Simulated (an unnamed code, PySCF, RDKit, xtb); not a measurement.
# Si2PH4: a search for the lowest isomer

Only the formula Si2PH4 is given (odd number of electrons). Aim: find the structure of lowest free energy at 298.15 K, then its properties.

The funnel: GFN2-xTB relaxations, single points with a density functional, relaxations at B3LYP/6-31G*, harmonic vibrations, and a last energy at a higher level. All values are calculated.

6 further runs of the same task are left out: 6 set aside as unsound or not needed.

## 1. Drawing up candidates

A program enumerates the bonding patterns with one Lewis structure each (two rings at most, one unusual centre or charged pair), with their diastereomers. O–O, O–halogen and N–halogen bonds and N–N–N chains are not drawn. That gives 18 candidates.

c104 [SiH3][Si]=P; c137 [SiH2]=[Si]P; c175 [SiH]1[SiH2][P@H]1; c265 [SiH]=P[SiH3]; c282 [Si]#[P@@H][SiH3]; c289 [Si]#[P@H][SiH3]; c307 [SiH][SiH2][PH]; c343 [SiH2]1[SiH2][P]1; c414 [SiH]=[SiH]P; c417 [SiH3][SiH]=[P]; c418 [Si]#[SiH-][P@H3+]; c578 [SiH2]P=[SiH2]; c580 [SiH2][SiH]=P; c677 [Si]1[SiH2][P@H2]1; c678 [SiH]#[P@H][SiH2]; c708 [SiH]#[Si][P@H3]; c876 [SiH]1=[SiH][PH2]1; c968 [SiH]#[P@@H][SiH2].

Candidates are built by distance geometry, with a force field where one applies, in up to four conformers (letters a to d). 6 starts with atoms placed at random are added, to find patterns that the rules miss.

## 2. Search with GFN2-xTB

All 42 starts are relaxed the same way. One of them, c104a (enumerated, embedded by distance geometry and MMFF94), in full:

Input file start.xyz:

```xyz
7
c104a
P     -0.258806     0.695553    -3.552270
Si    -1.118608     3.200582    -0.873664
Si    -1.910697     1.591694    -2.386107
H     -2.285640     3.715895    -0.053583
H     -0.147206     2.573397     0.065989
H     -0.471298     4.310141    -1.585772
H      0.725033     0.808840    -2.561336
```

Run with:

```sh
$ xtb start.xyz --gfn 2 --opt --uhf 1
```

Log (excerpt; [...] marks lines left out):

```text
* xtb version 6.7.1
[...]
          :  # basis functions                  34          :
[...]
          :  # electrons                        17          :
[...]
          :  Hamiltonian                  GFN2-xTB          :
[...]
          :  net charge                          0          :
          :  unpaired electrons                  1          :
[...]
   *** convergence criteria satisfied after 17 iterations ***
[...]
   *** GEOMETRY OPTIMIZATION CONVERGED AFTER 26 ITERATIONS ***
[...]
   *** convergence criteria satisfied after 3 iterations ***
[...]
         ::                     SUMMARY                     ::
         :::::::::::::::::::::::::::::::::::::::::::::::::::::
         :: total energy              -7.931312500554 Eh    ::
         :: gradient norm              0.000604073836 Eh/a0 ::
         :: HOMO-LUMO gap              1.134994250993 eV    ::
         ::.................................................::
         :: SCC energy                -7.990515432578 Eh    ::
         :: -> isotropic ES            0.014230564547 Eh    ::
         :: -> anisotropic ES          0.001054507018 Eh    ::
         :: -> anisotropic XC         -0.003786383117 Eh    ::
         :: -> dispersion             -0.004993263986 Eh    ::
         :: repulsion energy           0.059202932024 Eh    ::
         :: add. restraining           0.000000000000 Eh    ::
         :: total charge              -0.000000000000 e     ::
         :::::::::::::::::::::::::::::::::::::::::::::::::::::
[...]
         9        1.0000           -0.3030437              -8.2462 (HOMO)
        10                         -0.2613335              -7.1112 (LUMO)
[...]
          | TOTAL ENERGY               -7.931312500554 Eh   |
          | GRADIENT NORM               0.000604073836 Eh/α |
          | HOMO-LUMO GAP               1.134994250993 eV   |
           -------------------------------------------------
[...]
```

## 3. The minima found

42 of the 42 relaxations converged; 16 ended on a minimum already found. 26 distinct structures remain, the lowest 22 here:

| label | start | SMILES after | spin | energy (kcal/mol) | note |
| --- | --- | --- | --- | --- | --- |
| c417a | drawn | [SiH3][SiH]=[P] | doublet | 0.0 |  |
| c265b | drawn | [SiH]=P[SiH3] | doublet | 0.1 |  |
| c265a | drawn | [SiH]=P[SiH3] | doublet | 0.1 |  |
| c578b | drawn | [SiH2]P=[SiH2] | doublet | 1.8 |  |
| c289a | drawn | [Si][PH][SiH3] ‡ | doublet | 1.8 |  |
| c282b | drawn | [Si][PH][SiH3] ‡ | doublet | 2.0 |  |
| c343a | drawn | [SiH2]1[SiH2][P]1 | doublet | 4.7 |  |
| c137b | drawn | [SiH2]=[Si]P | doublet | 5.0 |  |
| c104a | drawn | [SiH3][Si]=P | doublet | 7.0 |  |
| c876a | drawn | [SiH]=[SiH]P | doublet | 9.9 | bonds changed |
| c580b | drawn | [SiH2][SiH]=P | doublet | 10.0 |  |
| c175a | drawn | [SiH]1[SiH2][P@H]1 | doublet | 10.6 |  |
| c571 | random | [Si][SiH2]P | doublet | 10.9 |  |
| c428 | random | [SiH]=[SiH]P | doublet | 11.0 |  |
| c677a | drawn | [Si][SiH2]P | doublet | 11.1 | bonds changed |
| c307b | drawn | [SiH]1[SiH2][P@H]1 | doublet | 11.5 | bonds changed |
| c175b | drawn | [SiH]1[SiH2][P@H]1 | doublet | 11.5 |  |
| c968b | drawn | [SiH][PH][SiH2] ‡ | doublet | 12.2 |  |
| c678a | drawn | [SiH][PH][SiH2] ‡ | doublet | 12.6 |  |
| c678b | drawn | [SiH][PH][SiH2] ‡ | doublet | 13.9 |  |
| c968a | drawn | [SiH][PH][SiH2] ‡ | doublet | 14.7 |  |
| c414a | drawn | [SiH]=[SiH]P | doublet | 17.1 |  |

‡ marks the bonded skeleton alone, with all bonds drawn single: no Lewis structure was assigned that passes a check against the bond lengths.

GFN2-xTB has no spin polarisation, so it can't rank spin states and is rough for open shells.

## 4. Single points on the low minima

A choice of the minima (the low ones first, few conformers of a pattern, up to a cap) and the lowest that fell apart get a single point at r2SCAN-D4/def2-SVP on the tight-binding geometry, and one at HF/STO-3G for comparison. Within 25 kcal/mol but not screened, among others: c175b, c968b, c678a, c678b, c968a, c414a, c972, c734. The first, c417a:

Input file input.yaml:

```yaml
crystal:
  periodic: [false, false, false]
  atoms:
    - {symbol: P, position_ang: [-2.585540, 1.209823, -3.748961]}
    - {symbol: Si, position_ang: [-0.615069, 3.030477, -0.750583]}
    - {symbol: Si, position_ang: [-0.929826, 1.653232, -2.575100]}
    - {symbol: H, position_ang: [-1.874531, 3.148247, -0.014894]}
    - {symbol: H, position_ang: [0.400771, 2.520322, 0.179269]}
    - {symbol: H, position_ang: [-0.204126, 4.368354, -1.189908]}
    - {symbol: H, position_ang: [0.371512, 1.020721, -2.873277]}
basis:
  gaussian: {orbitals: def2-SVP}
magnetization: {spin_polarized: true, initial_magnetization: 1}
hamiltonian: {xc: r2scan, dispersion: d4}
scf: {lower_state_search: off}
output: {orbitals: {seedname: orbitals}}
```

Run with:

```sh
$ dft run input.yaml --threads 1 --pin off --max-ram 2610MiB --events-out events.jsonl --progress --plain --runs-dir runs
```

Log (excerpt; [...] marks lines left out):

```text
Warning: RAYON_NUM_THREADS=1 ignored (pool sized by the plan → 1); use --threads N
Functional definition: r2SCAN
  name "r2SCAN"
[...]
831 factors; their error is unknown
[...]
mean field -25097.22093998 eV, -922.3058580370 hartree, gradient 7.8e-6 eV, S^2 0.798464; 0 other end points of the search recorded, 0 dependent functions left out
reference -25097.22095083 eV, -922.3058584355 hartree; 24, 23 occupied and 50, 51 virtual orbitals, 831 factors
Total energy: -25097.26188572 eV, -922.3073627651 hartree
Checks for a lower state left out: stability, starts, cluster_reference, orbital_swaps, neighbouring_geometries, increment
```

Wall time 1.9 s (1 thread of Intel Xeon 6975P-C (Granite Rapids), shared host).

Relative energies in kcal/mol, each column from its lowest structure that stays in one piece:

| label | SMILES | spin | GFN2-xTB | HF/STO-3G | r2SCAN-D4/def2-SVP |
| --- | --- | --- | --- | --- | --- |
| c175a | [SiH]1[SiH2][P@H]1 | doublet | 10.6 | 29.9 | 0.0 |
| c307b | [SiH]1[SiH2][P@H]1 | doublet | 11.5 | 30.2 | 0.2 |
| c417a | [SiH3][SiH]=[P] | doublet | 0.0 | 0.0 | 2.1 |
| c578b | [SiH2]P=[SiH2] | doublet | 1.8 | 28.6 | 2.5 |
| c343a | [SiH2]1[SiH2][P]1 | doublet | 4.7 | 32.7 | 3.6 |
| c580b | [SiH2][SiH]=P | doublet | 10.0 | 30.3 | 5.5 |
| c265a | [SiH]=P[SiH3] | doublet | 0.1 | 18.3 | 5.6 |
| c265b | [SiH]=P[SiH3] | doublet | 0.1 | 17.7 | 6.5 |
| c289a | [Si][PH][SiH3] ‡ | doublet | 1.8 | 15.9 | 8.0 |
| c282b | [Si][PH][SiH3] ‡ | doublet | 2.0 | 15.9 | 8.1 |
| c104a | [SiH3][Si]=P | doublet | 7.0 | 21.3 | 8.4 |
| c677a | [Si][SiH2]P | doublet | 11.1 | 37.6 | 20.3 |
| c137b | [SiH2]=[Si]P | doublet | 5.0 | 47.1 | 21.4 |
| c571 | [Si][SiH2]P | doublet | 10.9 | 39.0 | 21.9 |
| c876a | [SiH]=[SiH]P | doublet | 9.9 | 50.5 | 24.2 |
| c428 | [SiH]=[SiH]P | doublet | 11.0 | 53.6 | 27.3 |

‡ marks the bonded skeleton alone, with all bonds drawn single: no Lewis structure was assigned that passes a check against the bond lengths.

Measured from c175a, GFN2-xTB misplaces c137b by 27 kcal/mol against r2SCAN-D4/def2-SVP, so minima dropped on its energies alone could hide the lowest isomer.

## 5. Patterns that tight binding lost

Some ordinary bonding patterns rearranged or fell apart under GFN2-xTB. Their starts are relaxed at r2SCAN-D4/def2-SVP instead (label ending in r). The first, c876ar:

Input file input.yaml:

```yaml
crystal:
  periodic: [false, false, false]
  atoms:
    - {symbol: P, position_ang: [0.202913, 2.626665, -1.707165]}
    - {symbol: Si, position_ang: [-1.675056, 3.640529, -1.562077]}
    - {symbol: Si, position_ang: [-1.469339, 1.480721, -2.554578]}
    - {symbol: H, position_ang: [-2.348670, 3.364159, -0.237538]}
    - {symbol: H, position_ang: [-2.091691, 0.533323, -1.600529]}
    - {symbol: H, position_ang: [1.119894, 3.154922, -2.696863]}
    - {symbol: H, position_ang: [0.757112, 2.150658, -0.561458]}
basis:
  gaussian: {orbitals: def2-SVP}
magnetization: {spin_polarized: true, initial_magnetization: 1}
relax: {f_tol: 0.01}
output: {orbitals: {seedname: orbitals}}
hamiltonian: {xc: {name: r2SCAN}, dispersion: d4}
```

Run with:

```sh
$ dft run input.yaml --threads 1 --pin off --max-ram 2610MiB --events-out events.jsonl --progress --plain --runs-dir runs
```

Log (excerpt; [...] marks lines left out):

```text
Warning: RAYON_NUM_THREADS=1 ignored (pool sized by the plan → 1); use --threads N
[...]
[... 2 set-up lines as earlier in the session ...]
[...]
831 factors; their error is unknown
[...]
mean field -25095.70226586 eV, -922.2500477923 hartree, gradient 1.8e-5 eV, S^2 0.763542; 3 other end points of the search recorded, 0 dependent functions left out
[...]
reference -25095.70227666 eV, -922.2500481891 hartree; 24, 23 occupied and 50, 51 virtual orbitals, 831 factors
[...]
Atom 2 at    -1.585628     1.404604    -2.865683 Å, force    -0.003178     0.004852    -0.003516 eV/Å
Atom 3 at    -2.172126     3.526758    -0.135801 Å, force     0.002476     0.000155     0.000475 eV/Å
Atom 4 at    -1.922350     0.760778    -1.511734 Å, force     0.004301     0.001926     0.001378 eV/Å
Atom 5 at     1.131205     3.164032    -2.502770 Å, force     0.000507    -0.000921    -0.001165 eV/Å
Atom 6 at     0.825672     2.113199    -0.556741 Å, force     0.000910     0.001943    -0.000240 eV/Å
Dipole moment:     0.401980     0.169611     0.289965 e Å
```

It took 51 s on 1 thread of Intel Xeon 6975P-C (Granite Rapids), shared host.

Energies at r2SCAN-D4/def2-SVP after that relaxation, from the lowest structure of the screen (which was not relaxed at this level):

| label | SMILES | spin | energy (kcal/mol) |
| --- | --- | --- | --- |
| c876ar | [SiH]1[SiH][PH2]1 ‡ | doublet | 18.8 |

‡ marks the bonded skeleton alone, with all bonds drawn single: no Lewis structure was assigned that passes a check against the bond lengths.

## 6. Relaxing the best candidates

6 candidates are relaxed at B3LYP/6-31G* (chosen among the lowest in one piece). The first, c175a:

Input file input.yaml:

```yaml
crystal:
  periodic: [false, false, false]
  atoms:
    - {symbol: P, position_ang: [0.703276, 2.444337, -1.505363]}
    - {symbol: Si, position_ang: [-0.946994, 4.004450, -1.503387]}
    - {symbol: Si, position_ang: [-1.503922, 1.759048, -1.547018]}
    - {symbol: H, position_ang: [-0.865464, 4.533476, -0.116736]}
    - {symbol: H, position_ang: [-1.804924, 0.677187, -0.599094]}
    - {symbol: H, position_ang: [-1.911937, 1.264136, -2.863820]}
    - {symbol: H, position_ang: [0.788092, 2.300065, -2.881447]}
basis:
  gaussian:
    orbitals: 6-31G_st_-spherical.json
magnetization:
  spin_polarized: true
  initial_magnetization: 1
hamiltonian:
  xc: {name: B3LYP}
relax:
  f_tol: 0.003
```

The basis set 6-31G* is read from a file made from the Basis Set Exchange's data (not shown).

Run with:

```sh
$ dft run input.yaml --threads 1 --pin off --max-ram 2610MiB --events-out events.jsonl --progress --plain --runs-dir runs
```

Log (excerpt; [...] marks lines left out):

```text
Warning: RAYON_NUM_THREADS=1 ignored (pool sized by the plan → 1); use --threads N
[...]
Functional definition: B3LYP
  name "B3LYP"
[...]
656 factors; integrals over basis functions are off by at most 6.3e-4 eV
[...]
mean field -25107.11237763 eV, -922.6693616657 hartree, gradient 4.6e-5 eV, S^2 0.753463; 2 other end points of the search recorded, 0 dependent functions left out
[...]
Atom 2 at    -1.452854     1.715460    -1.612228 Å, force    -0.002345     0.000122     0.001094 eV/Å
Atom 3 at    -0.966502     4.514472    -0.045051 Å, force    -0.000077    -0.000651     0.000367 eV/Å
Atom 4 at    -1.909415     0.887105    -0.468217 Å, force    -0.001229    -0.000852     0.000587 eV/Å
Atom 5 at    -1.909655     1.174441    -2.914963 Å, force     0.000156    -0.000406    -0.000080 eV/Å
Atom 6 at     0.831450     2.378999    -2.990984 Å, force     0.000683     0.000864    -0.000987 eV/Å
Dipole moment:    -0.221360     0.023982    -0.110323 e Å
```

Run time: 21 s. Hardware: 1 thread of Intel Xeon 6975P-C (Granite Rapids), shared host.

Energy change by step (eV): 0.0000, -0.1088, -0.1567, -0.1634, -0.1650, -0.1660, -0.1661, -0.1662, -0.1662.

After the run. Bond lengths: P1–Si2 2.301 Å, Si2–Si3 2.283 Å, Si2–H4 1.499 Å, Si3–H5 1.484 Å, Si3–H6 1.483 Å, P1–H7 1.429 Å. Angles: P1–Si2–Si3 61.2°, P1–Si2–H4 110.0°, Si3–Si2–H4 116.6°, Si2–P1–H7 95.1°, Si2–Si3–H5 123.3°, Si2–Si3–H6 119.9°, H5–Si3–H6 112.3°. A long bond or contact: P1–Si3 2.335 Å.

## 7. The relaxed candidates

| label | spin | r2SCAN-D4/def2-SVP (kcal/mol) | B3LYP/6-31G*, relaxed (kcal/mol) | time |
| --- | --- | --- | --- | --- |
| c343a | doublet | 3.6 | 0.0 | 28 s |
| c417a | doublet | 2.1 | 5.3 | 31 s |
| c307b | doublet | 0.2 | 7.6 | 18 s |
| c175a | doublet | 0.0 | 7.7 | 21 s |
| c578b | doublet | 2.5 | 10.9 | 24 s |
| c580b | doublet | 5.5 | 11.3 | 20 s |

c343a: Bond lengths: P1–Si2 2.299 Å, P1–Si3 2.299 Å, Si2–Si3 2.273 Å, Si2–H4 1.485 Å, Si2–H5 1.485 Å, Si3–H6 1.485 Å, Si3–H7 1.485 Å. Some angles: P1–Si2–Si3 60.4°, Si2–P1–Si3 59.3°, P1–Si3–Si2 60.4°, P1–Si2–H4 115.7°, P1–Si2–H5 115.7°, Si3–Si2–H4 121.0°, Si3–Si2–H5 121.1°, P1–Si3–H6 115.7°, P1–Si3–H7 115.7°, Si2–Si3–H6 121.0°.

c417a: Bond lengths: P1–Si3 2.086 Å, Si2–Si3 2.350 Å, Si2–H4 1.485 Å, Si2–H5 1.488 Å, Si2–H6 1.488 Å, Si3–H7 1.493 Å. Angles: P1–Si3–Si2 125.2°, P1–Si3–H7 120.5°, Si2–Si3–H7 114.3°, Si3–Si2–H4 109.2°, Si3–Si2–H5 109.9°, Si3–Si2–H6 110.0°, H4–Si2–H5 109.6°, H4–Si2–H6 109.6°, H5–Si2–H6 108.6°.

c307b: Bond lengths: P1–Si2 2.305 Å, P1–Si3 2.309 Å, Si2–Si3 2.291 Å, Si2–H4 1.500 Å, Si3–H5 1.482 Å, Si3–H6 1.486 Å, P1–H7 1.428 Å. Some angles: P1–Si2–Si3 60.3°, Si2–P1–Si3 59.5°, P1–Si3–Si2 60.1°, P1–Si2–H4 111.4°, Si3–Si2–H4 116.3°, Si2–P1–H7 96.6°, Si3–P1–H7 98.6°, P1–Si3–H5 112.5°, P1–Si3–H6 119.2°, Si2–Si3–H5 120.5°.

c175a: Bond lengths: P1–Si2 2.301 Å, Si2–Si3 2.283 Å, Si2–H4 1.499 Å, Si3–H5 1.484 Å, Si3–H6 1.483 Å, P1–H7 1.429 Å. Angles: P1–Si2–Si3 61.2°, P1–Si2–H4 110.0°, Si3–Si2–H4 116.6°, Si2–P1–H7 95.1°, Si2–Si3–H5 123.3°, Si2–Si3–H6 119.9°, H5–Si3–H6 112.3°. A long bond or contact: P1–Si3 2.335 Å.

## 8. Are they minima? Harmonic frequencies

The lowest few in one piece go on as finalists (c578b, c580b drop out). Harmonic vibrations at B3LYP/6-31G* test each finalist and give the zero-point energy and the thermal terms. The first, c343a:

Input file input.yaml:

```yaml
crystal:
  periodic: [false, false, false]
  atoms:
    - symbol: P
      position_ang: [-2.094866, 1.565439, -2.600370]
    - symbol: Si
      position_ang: [-1.329050, 2.320479, -0.568577]
    - symbol: Si
      position_ang: [-0.055810, 2.613107, -2.428915]
    - symbol: H
      position_ang: [-1.000009, 1.268720, 0.426961]
    - symbol: H
      position_ang: [-2.087518, 3.449713, 0.027303]
    - symbol: H
      position_ang: [1.131545, 1.759039, -2.686398]
    - symbol: H
      position_ang: [0.044392, 3.939665, -3.089028]
basis:
  gaussian:
    orbitals: 6-31G_st_-spherical.json
magnetization:
  spin_polarized: true
  initial_magnetization: 1
hamiltonian:
  xc: {name: B3LYP}
scf:
  lower_state_search: off
phonons: {}
```

The basis set 6-31G* is read from a file made from the Basis Set Exchange's data (not shown).

Run with:

```sh
$ dft run input.yaml --threads 1 --pin off --max-ram 2610MiB --events-out events.jsonl --progress --plain --runs-dir runs
```

Log (excerpt; [...] marks lines left out):

```text
Warning: RAYON_NUM_THREADS=1 ignored (pool sized by the plan → 1); use --threads N
[... 2 set-up lines as earlier in the session ...]
[...]
658 factors; integrals over basis functions are off by at most 5.7e-4 eV
[...]
mean field -25107.61411492 eV, -922.6878001710 hartree, gradient 6.3e-6 eV, S^2 0.753741; 0 other end points of the search recorded, 0 dependent functions left out
[...]
Atom 5 at     1.131545     1.759039    -2.686398 Å, force    -0.000761     0.000318    -0.000733 eV/Å
Atom 6 at     0.044392     3.939665    -3.089028 Å, force     0.000072    -0.000697     0.000582 eV/Å
Dipole moment:     0.187905     0.120801     0.147608 e Å
Vibrations: 274.53 349.01 393.45 402.39 503.20 506.70 525.53 612.35 674.33 909.40 910.14 2238.18 2240.43 2258.10 2266.47 cm⁻¹, zero-point energy 0.933862 eV
Checks for a lower state left out: stability, starts, cluster_reference, orbital_swaps, neighbouring_geometries, increment
```

Run time: 55 s. Hardware: 1 thread of Intel Xeon 6975P-C (Granite Rapids), shared host.

## 9. Thermal terms of the finalists

At 298.15 K and 1 atm, ideal gas, rigid rotor and harmonic oscillator:

| label | SMILES | spin | point group | lowest mode (cm⁻¹) | zero-point (kcal/mol) | G − E (kcal/mol) |
| --- | --- | --- | --- | --- | --- | --- |
| c343a | [SiH2]1[SiH2][P]1 | doublet | C2v | 275 | 21.5 | 3.8 |
| c417a | [SiH3][SiH]=[P] | doublet | Cs | 69 | 21.4 | 2.2 |
| c307b | [SiH]1[SiH2][P@H]1 | doublet | C1 | 321 | 21.5 | 2.9 |
| c175a | [SiH]1[SiH2][P@H]1 | doublet | C1 | 304 | 21.5 | 3.0 |

Chiral structures get −RT ln 2 for their mirror image.

## 10. The final energy

Single points at CCSD(T)/def2-SVP on the refined geometries decide the order.

c343a, CCSD(T)/def2-SVP:

Input file input.yaml:

```yaml
basis:
  gaussian: {orbitals: def2-SVP}
crystal:
  periodic: [false, false, false]
  atoms:
    - {symbol: P, position_ang: [-2.094866, 1.565439, -2.600370]}
    - {symbol: Si, position_ang: [-1.329050, 2.320479, -0.568577]}
    - {symbol: Si, position_ang: [-0.055810, 2.613107, -2.428915]}
    - {symbol: H, position_ang: [-1.000009, 1.268720, 0.426961]}
    - {symbol: H, position_ang: [-2.087518, 3.449713, 0.027303]}
    - {symbol: H, position_ang: [1.131545, 1.759039, -2.686398]}
    - {symbol: H, position_ang: [0.044392, 3.939665, -3.089028]}
magnetization: {spin_polarized: true, initial_magnetization: 1}
correlation: {method: ccsd_t, frozen_orbitals: {Si: 5, P: 5, H: 0}}
scf: {omitted_lower_state_checks: [cluster_reference]}
```

Run with:

```sh
$ dft run input.yaml --threads 1 --pin off --max-ram 2610MiB --events-out events.jsonl --progress --plain --runs-dir runs
```

Log (excerpt; [...] marks lines left out):

```text
Warning: RAYON_NUM_THREADS=1 ignored (pool sized by the plan → 1); use --threads N
Functional definition: HF
  name "HF"
[...]
698 factors; integrals over basis functions are off by at most 1.2e-3 eV
[...]
mean field -25050.75249713 eV, -920.5981742595 hartree, gradient 4.8e-6 eV, S^2 0.763574; 1 other end points of the search recorded, 0 dependent functions left out
15 core orbitals not correlated: weight in the atoms' cores, before any rotation towards them, 1.000 or more for the frozen orbitals, at most 0.000 for the correlated occupied ones
reference -25050.75249713 eV, -920.5981742595 hartree; 9, 8 occupied and 50, 51 virtual orbitals, 698 factors
second order -7.79288931 eV of doubles, -0.00000000 eV of singles
cycle   1  -8.79295249 eV  change    -1.0e0 eV  update   8.8e-2
[...]
cycle  10  -9.22620115 eV  change    1.1e-6 eV  update   9.7e-6
perturbative correction -0.33870264 eV, -0.0124470926 hartree
Total energy: -25060.31740093 eV, -920.9496779908 hartree
Checks for a lower state left out: cluster_reference
```

It took 3.3 s on 1 thread of Intel Xeon 6975P-C (Granite Rapids), shared host.

## 11. c343a at MP2/def2-TZVPP

input.yaml, as its differences from that of step 10:

```diff
@@ -1,3 +1 @@
-basis:
-  gaussian: {orbitals: def2-SVP}
 crystal:
@@ -12,4 +10,10 @@
     - {symbol: H, position_ang: [0.044392, 3.939665, -3.089028]}
-magnetization: {spin_polarized: true, initial_magnetization: 1}
-correlation: {method: ccsd_t, frozen_orbitals: {Si: 5, P: 5, H: 0}}
-scf: {omitted_lower_state_checks: [cluster_reference]}
+basis:
+  gaussian:
+    orbitals: def2-TZVPP
+magnetization:
+  spin_polarized: true
+  initial_magnetization: 1
+correlation:
+  method: mp2
+  frozen_orbitals: {Si: 5, P: 5, H: 0}
```

Run with:

```sh
$ dft run input.yaml --threads 1 --pin off --max-ram 2610MiB --events-out events.jsonl --progress --plain --runs-dir runs
```

Log (excerpt; [...] marks lines left out):

```text
Warning: RAYON_NUM_THREADS=1 ignored (pool sized by the plan → 1); use --threads N
[... 2 set-up lines as earlier in the session ...]
[...]
1042 factors; integrals over basis functions are off by at most 9.1e-4 eV
[...]
mean field -25059.55142869 eV, -920.9215290304 hartree, gradient 2.7e-6 eV, S^2 0.767332; 3 other end points of the search recorded, 0 dependent functions left out
15 core orbitals not correlated: weight in the atoms' cores, before any rotation towards them, 1.000 or more for the frozen orbitals, at most 0.000 for the correlated occupied ones
reference -25059.55142869 eV, -920.9215290304 hartree; 9, 8 occupied and 158, 159 virtual orbitals, 1042 factors
second order -9.92061671 eV of doubles, -0.00000000 eV of singles
Total energy: -25069.47204541 eV, -921.2861049702 hartree
```

It took 6.9 s on 1 thread of Intel Xeon 6975P-C (Granite Rapids), shared host.

(Continued in part 2 of 2.)
